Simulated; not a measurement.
`NC1(F)C=C1` and `CC1(F)C=C1` differ in one atom or group.

PBE0-D4/def2-TZVP geometries, multiplicity 1. Each molecule was computed in one conformer, which needn't be the lowest.

```
                                        property  `NC1(F)C=C1`
         HOMO–LUMO gap (ωB97M-V/def2-TZVPP) / eV         11.95
               LUMO energy (PBE/def2-TZVPP) / eV         -1.29
  zero-point energy (PBE0-D4/def2-TZVP) / kJ/mol         173.5
             HOMO–LUMO gap (PBE/def2-TZVPP) / eV          4.71
              HOMO energy (PBE0/def2-TZVPP) / eV         -7.56
size of the dipole moment (B3LYP/def2-TZVPP) / D          1.06
```

(1) Give the same properties after the change, and the shifts. (Best estimate.)

## Answers

(1) The calculation gave: 
```
                                        property  `CC1(F)C=C1`  shift
         HOMO–LUMO gap (ωB97M-V/def2-TZVPP) / eV         12.28   0.33
               LUMO energy (PBE/def2-TZVPP) / eV         -1.33  -0.04
  zero-point energy (PBE0-D4/def2-TZVP) / kJ/mol         201.4   27.9
             HOMO–LUMO gap (PBE/def2-TZVPP) / eV          5.29   0.58
              HOMO energy (PBE0/def2-TZVPP) / eV         -8.08  -0.52
size of the dipole moment (B3LYP/def2-TZVPP) / D          2.18   1.12
```

With PBE0 the HOMO falls by 0.52 eV and the LUMO falls by 0.05 eV, so the gap widens by about 0.47 eV. PBE moves the HOMO by -0.63 eV and ωB97M-V by -0.40 eV. The zero-point energy changes by 27.9 kJ/mol with +3 modes. Dipoles are sizes alone; their direction can turn.

B3LYP here is the variant with VWN-RPA as its local correlation; programs differ in this.

Positive LUMOs are unbound, so they and the gaps depend on the basis.

Wall-clock times of runs on species here (9 to 10 atoms): PBE0-D4/def2-TZVPP single point (2 runs), 3.2 to 4 s each; B97M-V/def2-TZVPP single point (2 runs), 10 to 14 s each; wB97M-V/def2-TZVPP single point (2 runs), 13 to 17 s each; PBE0-D4/def2-TZVP relaxation (2 runs), 27 to 30 s each; PBE0-D4/def2-TZVP vibrational analysis (2 runs), 2.5 to 3.4 min each. They ran on 2 threads of Arm Neoverse V1. The hosts were shared with other jobs. The program was a development build.
